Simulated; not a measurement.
## Which isomer of CHF2S− gives these data?

These gas-phase data were calculated for one isomer of CHF2S− at PBE0-D3(BJ)/def2-SVPD (harmonic, unscaled wavenumbers; equilibrium rotational constants with average atomic masses):

```
rotational constants            : 9.883, 4.677, 3.444 GHz
all wavenumbers above 1500 cm⁻¹ : 2496
```

Candidates:

(1) `F[C-](F)S`, a singlet
(2) `FC(F)[S-]`, a singlet

Question: Assign the data to one candidate and say why.

Answer: Candidate (1). No mode falls between 2750 and 3290 cm⁻¹, where the C–H stretch of (2) would stand.

The same quantities for all candidates:

|  | rotational constants (GHz) | wavenumbers above 1500 cm⁻¹ | E above the lowest, PBE0-D3(BJ)/def2-SVPD (kcal/mol) |
| --- | --- | --- | --- |
| (1) | 9.883, 4.677, 3.444 | 2496 | 48.3 |
| (2) | 10.12, 4.697, 3.4 | 3045 | 0.0 |

Each candidate is one conformer. Programs: an electronic-structure code.

Time and hardware: 4 timed runs behind this (inputs of 5 atoms) needed 5.4 to 29 s of wall time each, on one thread of Intel Xeon 6975P-C (Granite Rapids). The hosts were shared, so the times are rough. The program was a development build.
